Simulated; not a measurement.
Input for the program: R-SVWN5/def2-TZVPPD on C2H4 (SMILES C=C). Files ending in .json are basis or fitting sets from the Basis Set Exchange.

Input:
```yaml
crystal:
  periodic: [false, false, false]
  atoms:
    - {symbol: C, position_ang: [0.40942645, 0.55153586, -0.32883006]}
    - {symbol: C, position_ang: [-0.13505697, -0.61369184, -0.01149816]}
    - {symbol: H, position_ang: [1.48203390, 0.70262540, -0.31143485]}
    - {symbol: H, position_ang: [-0.19496967, 1.40264911, -0.61852531]}
    - {symbol: H, position_ang: [-1.20767617, -0.76484229, -0.02834837]}
    - {symbol: H, position_ang: [0.46917994, -1.46471260, 0.27883128]}
basis:
  gaussian:
    orbitals: def2-TZVPPD.json
hamiltonian:
  xc: {name: SVWN5}
scf: {lower_state_search: off}
```

Output:

```
WARN dft: RAYON_NUM_THREADS=1 ignored (pool sized by the plan → 1); use --threads N
Functional definition: SVWN5
these checks for a lower state are left out or cut short: stability, starts, cluster_reference, orbital_swaps, neighbouring_geometries, increment
integrals: 0.03 GiB planned
584 factors; their error is unknown
mean field: 0.36 GiB planned
mean field evaluation 1: about -2109.8918 eV, gradient 6.0e1 eV
mean field evaluation 2: about -2097.8147 eV, gradient 8.7e1 eV
mean field evaluation 4: about -2118.5925 eV, gradient 9.3e-1 eV
mean field evaluation 8: about -2118.5752 eV, gradient 5.0e-1 eV
mean field evaluation 16: about -2118.5755 eV, gradient 1.6e-6 eV
mean field -2118.57550000 eV, -77.8562136031 hartree, gradient 1.6e-6 eV, S^2 0.000000; 0 other end points of the search recorded, 0 dependent functions left out
reference -2118.57553058 eV, -77.8562147268 hartree; 8, 8 occupied and 134, 134 virtual orbitals, 584 factors
Total energy: -2118.57553058 eV, -77.8562147268 hartree
Checks for a lower state left out: stability, starts, cluster_reference, orbital_swaps, neighbouring_geometries, increment
```

The calculation finished and met its thresholds.

Cost: roughly 0.4 core-seconds.
